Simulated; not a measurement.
# How far each method lies from RCCSDT(Q) for GeNC⁺, singlet

Geometry: that of the GeNC, doublet, kept fixed.

```yaml
atoms:
  - { symbol: C, position_ang: [0.0000, 0.0000, -1.4065] }
  - { symbol: N, position_ang: [0.0000, 0.0000, -0.2266] }
  - { symbol: Ge, position_ang: [0.0000, 0.0000, 1.6330] }
```

Basis cc-pVTZ. Correlated methods freeze the noble-gas cores and the filled d shells of p-block atoms, which leaves 12 electrons in 87 orbitals. Prefix R: restricted or restricted open-shell reference. Active spaces: valence = (12e, 12o) chosen from the atoms' valence shells. No spin–orbit coupling is included, and no scalar relativity.

Full CI isn't at hand for all of this; RCCSDT(Q) serves as the reference, and is uncertain by about the last step of the cluster series.

- UHF ⟨S²⟩: 0.000
- T1 diagnostic (RCCSD): 0.0173
- largest doubles amplitude (RCCSD): 0.076

Task: From what is known of these methods and the diagnostics, rank them by the size of their error in total energy against RCCSDT(Q) in cc-pVTZ, smallest first (an estimate: the text doesn't fix the numbers).
A. RMP2
B. RCCSDT
C. RCCSD
D. NEVPT2 (valence space)
E. CASSCF (valence space)

Result: B (0.98 kcal/mol), C (14.57 kcal/mol), A (24.95 kcal/mol), D (32.36 kcal/mol), E (150.34 kcal/mol).

All errors are against RCCSDT(Q) in cc-pVTZ. Within each family the higher level lies nearer, as is usual though not guaranteed.

Natural occupations of CASSCF (valence space) about the gap: 1.986 1.971 1.966 1.943 1.943 0.054 0.054 0.028 0.021 0.021; effectively unpaired electrons, Σ n²(2−n)², 0.06.

Run times: 58 timed runs behind this (inputs of 3 atoms) took 1.1 to 60 s of wall time each (median 3.6 s), on 1 to 2 threads of AMD EPYC 7R13, plus one NVIDIA H100 GPU for 44 of the runs. The hosts and some GPUs were shared with other jobs. The program was a development build.
